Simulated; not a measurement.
**Diamond-structure Ge**

Calculation: PBE (PAW).

Run with plane-wave cutoff 500 eV, 12×12×1 k mesh (along the axes of the cell as run), Fermi–Dirac smearing 0.05 eV, scalar-relativistic PAW data made under PBE.

Cell: relaxed at this level.

| Item | Result |
|---|---|
| surface energy of the (111) face | 1.84 J/m² |
| work function of the (111) face | 5.04 eV |

The slab of 12 atoms is relaxed and unreconstructed.

Computed values are for the static lattice.
